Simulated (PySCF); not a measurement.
Computed spectra and the visible range. Vertical TDDFT excitations of isolated species (PySCF; the level stands beside each; core orbitals frozen in the response), one conformer each, no solvent. Relativistic effects are left out although some hold elements past zinc. Ions are computed without counter-ions or solvent.

1. `C[NH2+]CCC(F)(F)F`
2. `CNP1(=N)C=CC=C1`
3. `N#CC1=C[SiH2][C@@]1(F)C#N`
4. `CCc1nnco1`
5. `N(/[H])=C(\C(=O)N)C=C`
6. `O=NOO`
7. `C=C=CCl`
8. `CC(Br)=C=O`
9. `O=C1NC=C2C(=O)NC=C12`

**Question.** For which of them does the calculation put a singlet between 380 and 750 nm?

**Answer.** 8.

1. (CAM-B3LYP/def2-SVPD on a GFN2-xTB geometry) 125 nm (f 0.007); 118 nm (f 0.010); 117 nm (f 0.008); 114 nm (f 0.022); 113 nm (f 0.012).
2. (CAM-B3LYP/def2-SVPD on a GFN2-xTB geometry) 358 nm (f 0.000); 272 nm (f 0.043); 246 nm (f 0.047); 242 nm (f 0.030); 195 nm (f 0.029). No computed singlet lies in the visible range (380 to 750 nm); the lowest, at 358 nm, stands 0.20 eV above its violet end (3.26 eV); a Tamm–Dancoff triplet lies at 488 nm, without intensity as long as spin–orbit coupling is left out.
3. (PBE0/def2-SVPD on a GFN2-xTB geometry) 251 nm (f 0.000); 215 nm (f 0.114); 210 nm (f 0.015); 206 nm (f 0.020); 197 nm (f 0.064).
4. (wB97X-D/def2-SVPD on a GFN2-xTB geometry) 211 nm (f 0.000); 182 nm (f 0.242); 179 nm (f 0.016); 165 nm (f 0.000); 158 nm (f 0.046).
5. (wB97X-D/def2-SVPD on a GFN2-xTB geometry) 321 nm (f 0.000); 242 nm (f 0.002); 238 nm (f 0.035); 221 nm (f 0.189); 190 nm (f 0.000).
6. (CAM-B3LYP/def2-SVPD on a PBE0-D3(BJ)/def2-SVP geometry) 365 nm (f 0.001); 203 nm (f 0.049); 187 nm (f 0.003); 176 nm (f 0.010); 158 nm (f 0.003). No computed singlet lies in the visible range (380 to 750 nm); the lowest, at 365 nm, stands 0.13 eV above its violet end (3.26 eV); a Tamm–Dancoff triplet lies at 520 nm, without intensity as long as spin–orbit coupling is left out.
7. (PBE0/def2-SVPD on a PBE0-D3(BJ)/def2-SVP geometry) 258 nm (f 0.000); 195 nm (f 0.000); 188 nm (f 0.019); 184 nm (f 0.010); 181 nm (f 0.000).
8. (PBE0/def2-SVPD on a PBE0-D3(BJ)/def2-SVP geometry) 461 nm (f 0.000); 238 nm (f 0.006); 225 nm (f 0.000); 214 nm (f 0.004); 209 nm (f 0.001). S1 lies in the visible range (380 to 750 nm), at 461 nm, dark in the vertical dipole picture (f under 0.0005); light of that wavelength is blue, and its complementary colour is yellow; a Tamm–Dancoff triplet lies at 553 nm, without intensity as long as spin–orbit coupling is left out.
9. (wB97X-D/def2-SVPD on a PBE0-D3(BJ)/def2-SVP geometry) 351 nm (f 0.256); 302 nm (f 0.000); 302 nm (f 0.000); 270 nm (f 0.000); 227 nm (f 0.000). No computed singlet lies in the visible range (380 to 750 nm); the lowest, at 351 nm, stands 0.27 eV above its violet end (3.26 eV); a Tamm–Dancoff triplet lies at 707 nm, without intensity as long as spin–orbit coupling is left out.

Wall-clock times: TDDFT PBE0/def2-SVPD (3 runs, 7 to 12 atoms), 15 to 42 s each; TDDFT CAM-B3LYP/def2-SVPD (3 runs, 5 to 17 atoms), 10 to 95 s each; TDDFT wB97X-D/def2-SVPD (3 runs, 13 to 14 atoms), 35 s to 1.8 min each. They ran on one thread of various Arm Neoverse and Intel Xeon processors (where recorded). Each time covers all that its run computed. Some hosts were shared with other jobs.
